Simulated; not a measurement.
Results of r²SCAN0 (PAW) for CsCl-type TlCl.

Run with plane-wave cutoff 520 eV, 8×8×8 k mesh, Fermi–Dirac smearing 0.01 eV, scalar-relativistic PAW data made under PBE.

Cell (relaxed at this level):

```
CELL_PARAMETERS angstrom
      3.84264     0.00000     0.00000
      0.00000     3.84264     0.00000
      0.00000     0.00000     3.84264
ATOMIC_POSITIONS crystal
  Tl 0.00000 0.00000 0.00000
  Cl 0.50000 0.50000 0.50000
```

Question: What does this level give for the bulk modulus B0, band gap, direct gap at Γ and pressure derivative B′ of the bulk modulus?

Answer: 
bulk modulus B0: 27.5 GPa
band gap: 3.80 eV (on the SCF k mesh)
direct gap at Γ: 11.74 eV
pressure derivative B′ of the bulk modulus: 5.1

Spin–orbit coupling is not included; with these elements it can move the gap by several tenths of an eV or more.

Static lattice: no zero-point or thermal effects.

It cost very roughly 25 core-minutes of CPU time.
